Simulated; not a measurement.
## hcp Mg

These are PBE (PAW) values and carry that method's errors.

Settings: plane-wave cutoff 500 eV, 18×12×1 k mesh (along the axes of the cell as run), Fermi–Dirac smearing 0.1 eV, scalar-relativistic PAW data made under PBE.

Cell: relaxed at this level.

```
Property                                Value
----------------------------------  ---------
surface energy of the (10-10) face  0.88 J/m²
work function of the (10-10) face     3.72 eV
```

The slab of 10 atoms is relaxed and unreconstructed.

Computed values are for the static lattice.

Cost on a shared machine: very roughly 6 core-minutes.
